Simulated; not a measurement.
Results of PBE-D4 (PAW) for double-hcp Nd.

Run with plane-wave cutoff 500 eV, 24×24×6 k mesh (along the axes of the cell as run), Fermi–Dirac smearing 0.1 eV, spin-polarised with parallel moments, scalar-relativistic PAW data made under PBE.

Cell (relaxed at this level):

```
CELL_PARAMETERS angstrom
      1.80105    -3.11952     0.00000
      1.80105     3.11952     0.00000
      0.00000     0.00000    11.53901
ATOMIC_POSITIONS crystal
  Nd 0.00000 0.00000 0.00000
  Nd 0.00000 0.00000 0.50000
  Nd 0.33333 0.66667 0.25000
  Nd 0.66667 0.33333 0.75000
```

### Question
Give the computed magnetic moment per atom (the cell's total over its atoms).

### Answer

magnetic moment per atom (the cell's total over its atoms): 4.06 μB

The run finds no gap.

Note: the magnetic order was assumed, not searched for or taken from measurement; the 4f shell is treated without U or exact exchange, so its levels and filling can be wrong; the volume lies 5 % below that of the published cell.

Moments are spin moments.

Spin–orbit coupling is not included.

Computed values are for the static lattice.

It cost roughly 40 core-minutes of CPU time.
